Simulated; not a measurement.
1,1-elimination

Start structure (CH₈Si₂, closed shell), relaxed at PBE0-D4/def2-TZVP:

```tsv
atom	x (Å)	y (Å)	z (Å)
Si1	-0.2252	0.4299	-0.7117
C2	1.6180	0.5178	-0.3695
H3	-0.4713	-0.1864	-2.0466
H4	-0.8090	1.8012	-0.7391
Si5	-1.3423	-0.8296	0.9145
H6	2.1250	1.1086	-1.1356
H7	2.0590	-0.4813	-0.3622
H8	1.8104	0.9809	0.6007
H9	-2.8028	-0.8910	0.6347
H10	-0.8132	-2.2215	0.9512
H11	-1.1484	-0.2288	2.2637
```

The step: CH₈Si₂ ([CH3][SiH2][SiH3]) → Si₂H₄ ([SiH][SiH3]) + CH₄; bonds formed: C2–H3; bonds broken: Si1–C2, Si1–H3. Basis: def2-TZVPP and def2-QZVPP; cores frozen in the correlated methods. Extrapolation: Hartree–Fock as exp(−7.88 √X), correlation as X^−2.97. Energies below are by CCSD(T) at an estimated basis limit (MP2 extrapolated from triple and quadruple zeta, plus CCSD(T) − MP2 in triple zeta).

(1) What are the electronic barrier and the energy of the step, from the start structure to the end structure? (An estimate is asked for; the value comes from the calculation.)

T1 diagnostic: at most 0.014. The restricted Hartree–Fock reference is unstable towards an unrestricted one at one or more of these structures.

Results:

(1) The calculation gives: Barrier 3.057 eV; step energy 2.169 eV (uphill); reverse barrier, their difference, 0.889 eV. Barrier and step energy count from the start structure, the reverse barrier from the end structure.

The saddle point: One imaginary mode of 1098i cm⁻¹.
```
  pair  start (Å)  saddle (Å)  end (Å)
 C2–H3       2.77        1.52     1.11
Si1–C2       1.88        2.09     2.74
Si1–H3       1.49        1.61     2.13
```

Zero-point energy (harmonic, PBE0-D4): ZPE is 2.123 eV at the start and 2.051 eV at the saddle, so the barrier goes from 3.057 to 2.986 eV.

First-order rate constant out of the start structure at 298 K by transition-state theory, with harmonic vibrational free energies alone and no tunnelling: ΔA‡ = 2.995 eV, so k = (kB T/h) exp(−ΔA‡/kB T) ≈ 10^-38 s⁻¹ (an order of magnitude at best: rotation, the number of equivalent paths and anharmonicity are left out).

Losses and insertions of silylenes and their heavier kin drive the gas-phase chemistry of silicon and germanium vapour deposition.

Labels in which every atom is bracketed show which atoms are joined, not bond orders.

For scale, one of the runs: CCSD(T)/def2-TZVPP, 227 basis functions, launched by `dft run in.yaml --threads 4 --pin off --events-out ev --progress --plain --max-ram 9574MiB`. Time: 74 s of wall clock on 4 CPU threads of an AMD EPYC; the host was shared. Peak host memory: 3.5 GiB.
